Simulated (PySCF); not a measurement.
# Basis-set dependence of population analyses: `C=C1CC(C)C1`

Species: C₆H₁₀.
Structure used (PBE0-D3(BJ)/def2-SVP), in Å, numbered top down from 1:
```xyz
16
C6H10 angstrom
C      2.5985    0.1328    0.1894
C      1.2719    0.0414    0.1998
C      0.2024    0.1822   -0.8595
C     -0.8324    0.3918    0.2780
C     -2.1415   -0.3613    0.2032
C      0.2365   -0.0934    1.2929
H      3.1772    0.0559    1.1144
H      3.1502    0.2926   -0.7416
H      0.3263    0.9871   -1.6008
H      0.0262   -0.7631   -1.4026
H     -1.0200    1.4686    0.4190
H     -1.9646   -1.4403    0.0618
H     -2.7605   -0.0106   -0.6380
H     -2.7304   -0.2367    1.1259
H      0.0735   -1.1459    1.5851
H      0.3867    0.4987    2.2092
```

PBE0 throughout (PySCF), one geometry, spherical d and f functions. Geometry: PBE0-D3(BJ)/def2-SVP, one conformer, isolated molecule. Atoms taken as equivalent share a column and are averaged. The first 7 of 10 kinds of atom are listed.

Mulliken charges (e):

```tsv
basis	functions	C1	C2	C3/C6	C4	C5	H7/H8	H9/H16
STO-3G	40	-0.191	+0.004	-0.158	-0.055	-0.234	+0.079	+0.079
6-31G	74	-0.425	+0.072	-0.316	-0.195	-0.492	+0.151	+0.175
pcSseg-0	74	-0.387	-0.149	-0.367	-0.527	-0.565	+0.212	+0.246
6-31G*	104	-0.487	+0.189	-0.381	-0.143	-0.534	+0.164	+0.180
def2-SVP	134	-0.098	-0.220	+0.108	-0.307	0.000	+0.035	+0.046
cc-pVDZ	134	-0.055	-0.233	+0.081	-0.232	-0.019	+0.030	+0.044
pcSseg-1	152	-0.099	-0.409	-0.043	-0.400	-0.197	+0.109	+0.130
6-311+G(2d,p)	222	-0.584	+0.966	-0.857	+0.686	-0.659	+0.117	+0.131
aug-cc-pVDZ	228	+0.812	+0.190	+0.704	-0.180	+0.531	-0.455	-0.351
def2-TZVP	246	-0.317	-0.060	-0.142	-0.016	-0.408	+0.123	+0.108
IGLO-III	310	-0.346	+0.187	-0.304	+0.071	-0.410	+0.097	+0.104
cc-pVTZ	320	-0.286	+0.014	-0.155	-0.043	-0.304	+0.108	+0.088
```

IAO charges (e):

```tsv
basis	functions	C1	C2	C3/C6	C4	C5	H7/H8	H9/H16
STO-3G	40	-0.285	-0.005	-0.264	-0.120	-0.397	+0.133	+0.134
6-31G	74	-0.353	+0.033	-0.293	-0.099	-0.432	+0.148	+0.145
pcSseg-0	74	-0.331	+0.016	-0.290	-0.121	-0.420	+0.144	+0.146
6-31G*	104	-0.342	+0.032	-0.279	-0.093	-0.413	+0.143	+0.138
def2-SVP	134	-0.339	+0.033	-0.273	-0.091	-0.402	+0.140	+0.136
cc-pVDZ	134	-0.350	+0.034	-0.281	-0.091	-0.412	+0.144	+0.139
pcSseg-1	152	-0.350	+0.030	-0.278	-0.094	-0.412	+0.145	+0.139
6-311+G(2d,p)	222	-0.365	+0.035	-0.287	-0.095	-0.425	+0.149	+0.143
aug-cc-pVDZ	228	-0.365	+0.036	-0.286	-0.093	-0.423	+0.149	+0.143
def2-TZVP	246	-0.363	+0.035	-0.287	-0.095	-0.425	+0.149	+0.143
IGLO-III	310	-0.366	+0.035	-0.287	-0.096	-0.426	+0.149	+0.144
cc-pVTZ	320	-0.363	+0.036	-0.287	-0.095	-0.426	+0.149	+0.143
```

Hirshfeld charges (e):

```json
{"basis": "STO-3G", "functions": "40", "C1": "-0.084", "C2": "-0.012", "C3/C6": "-0.024", "C4": "+0.009", "C5": "-0.043", "H7/H8": "+0.026", "H9/H16": "+0.018"}
{"basis": "6-31G", "functions": "74", "C1": "-0.129", "C2": "+0.003", "C3/C6": "-0.064", "C4": "-0.007", "C5": "-0.103", "H7/H8": "+0.041", "H9/H16": "+0.038"}
{"basis": "pcSseg-0", "functions": "74", "C1": "-0.122", "C2": "+0.008", "C3/C6": "-0.065", "C4": "-0.003", "C5": "-0.106", "H7/H8": "+0.040", "H9/H16": "+0.036"}
{"basis": "6-31G*", "functions": "104", "C1": "-0.128", "C2": "+0.001", "C3/C6": "-0.064", "C4": "-0.011", "C5": "-0.104", "H7/H8": "+0.041", "H9/H16": "+0.038"}
{"basis": "def2-SVP", "functions": "134", "C1": "-0.128", "C2": "+0.009", "C3/C6": "-0.071", "C4": "-0.013", "C5": "-0.115", "H7/H8": "+0.041", "H9/H16": "+0.040"}
{"basis": "cc-pVDZ", "functions": "134", "C1": "-0.127", "C2": "+0.008", "C3/C6": "-0.069", "C4": "-0.013", "C5": "-0.112", "H7/H8": "+0.040", "H9/H16": "+0.039"}
{"basis": "pcSseg-1", "functions": "152", "C1": "-0.128", "C2": "+0.006", "C3/C6": "-0.073", "C4": "-0.018", "C5": "-0.117", "H7/H8": "+0.042", "H9/H16": "+0.041"}
{"basis": "6-311+G(2d,p)", "functions": "222", "C1": "-0.128", "C2": "-0.004", "C3/C6": "-0.077", "C4": "-0.028", "C5": "-0.117", "H7/H8": "+0.043", "H9/H16": "+0.045"}
{"basis": "aug-cc-pVDZ", "functions": "228", "C1": "-0.131", "C2": "+0.001", "C3/C6": "-0.081", "C4": "-0.028", "C5": "-0.124", "H7/H8": "+0.044", "H9/H16": "+0.046"}
{"basis": "def2-TZVP", "functions": "246", "C1": "-0.130", "C2": "+0.002", "C3/C6": "-0.078", "C4": "-0.025", "C5": "-0.120", "H7/H8": "+0.043", "H9/H16": "+0.045"}
{"basis": "IGLO-III", "functions": "310", "C1": "-0.131", "C2": "+0.002", "C3/C6": "-0.081", "C4": "-0.027", "C5": "-0.124", "H7/H8": "+0.043", "H9/H16": "+0.046"}
{"basis": "cc-pVTZ", "functions": "320", "C1": "-0.131", "C2": "+0.005", "C3/C6": "-0.077", "C4": "-0.022", "C5": "-0.121", "H7/H8": "+0.042", "H9/H16": "+0.044"}
```

ESP-fitted charges (e):

| basis | functions | C1 | C2 | C3/C6 | C4 | C5 | H7/H8 | H9/H16 |
| --- | --- | --- | --- | --- | --- | --- | --- | --- |
| STO-3G | 40 | -0.465 | +0.310 | -0.431 | +0.371 | -0.596 | +0.148 | +0.117 |
| 6-31G | 74 | -0.682 | +0.305 | -0.354 | +0.295 | -0.543 | +0.225 | +0.111 |
| pcSseg-0 | 74 | -0.721 | +0.365 | -0.493 | +0.420 | -0.701 | +0.243 | +0.146 |
| 6-31G* | 104 | -0.693 | +0.338 | -0.396 | +0.363 | -0.595 | +0.226 | +0.116 |
| def2-SVP | 134 | -0.663 | +0.308 | -0.355 | +0.348 | -0.538 | +0.216 | +0.102 |
| cc-pVDZ | 134 | -0.675 | +0.318 | -0.356 | +0.350 | -0.547 | +0.219 | +0.103 |
| pcSseg-1 | 152 | -0.725 | +0.322 | -0.370 | +0.374 | -0.572 | +0.240 | +0.108 |
| 6-311+G(2d,p) | 222 | -0.788 | +0.391 | -0.423 | +0.435 | -0.639 | +0.254 | +0.117 |
| aug-cc-pVDZ | 228 | -0.767 | +0.384 | -0.415 | +0.425 | -0.619 | +0.246 | +0.114 |
| def2-TZVP | 246 | -0.780 | +0.400 | -0.430 | +0.446 | -0.639 | +0.250 | +0.117 |
| IGLO-III | 310 | -0.768 | +0.376 | -0.401 | +0.416 | -0.611 | +0.247 | +0.111 |
| cc-pVTZ | 320 | -0.743 | +0.368 | -0.407 | +0.423 | -0.622 | +0.240 | +0.112 |

Task: Which scheme is steadiest as the basis changes?

Result: Largest range over the bases for any column: IAO 0.08 e, Hirshfeld 0.08 e, ESP-fitted 0.32 e, Mulliken 1.56 e. IAO and Hirshfeld charges move least and Mulliken charges most, counted in e. Without the minimal STO-3G basis the ranges are IAO 0.04, Hirshfeld 0.03, ESP-fitted 0.16, Mulliken 1.56 e.

Task: How much do the charges still move between the two largest bases, IGLO-III and cc-pVTZ?

Result: At most, over all atoms: Mulliken 0.173 e, IAO 0.003 e, Hirshfeld 0.005 e, ESP-fitted 0.025 e.

Task: What do the same runs give for the total energy, the frontier levels and the dipole moment?

Result: 
```tsv
basis	energy (Eh)	HOMO (eV)	LUMO (eV)	μ (D)
STO-3G	-231.5413	-5.25	3.74	0.51
6-31G	-234.2638	-6.73	0.83	0.65
pcSseg-0	-233.7971	-7.05	0.51	0.53
6-31G*	-234.3174	-6.71	0.77	0.64
def2-SVP	-234.1567	-6.92	0.47	0.67
cc-pVDZ	-234.3350	-6.85	0.52	0.68
pcSseg-1	-234.2909	-6.98	0.33	0.67
6-311+G(2d,p)	-234.3845	-6.97	0.06	0.72
aug-cc-pVDZ	-234.3465	-6.95	-0.05	0.73
def2-TZVP	-234.4018	-6.96	0.27	0.71
IGLO-III	-234.4092	-6.96	0.16	0.73
cc-pVTZ	-234.3984	-6.94	0.32	0.69
```

The dipole is fixed by the density alone, so its range of 0.22 D shows that the density itself changes with the basis, not only its division among atoms.

Cost: 12 timed runs behind this (inputs of 16 atoms) took 3.8 to 45 s of wall time each (median 16 s), on one thread (processor not recorded). Among them: PBE0/STO-3G NMR shielding, 3.8 s; PBE0/6-31G NMR shielding, 7 s; PBE0/cc-pVDZ NMR shielding, 12 s; PBE0/aug-cc-pVDZ NMR shielding, 26 s; PBE0/def2-TZVP NMR shielding, 37 s; PBE0/cc-pVTZ NMR shielding, 45 s. Each time covers all that its run computed.
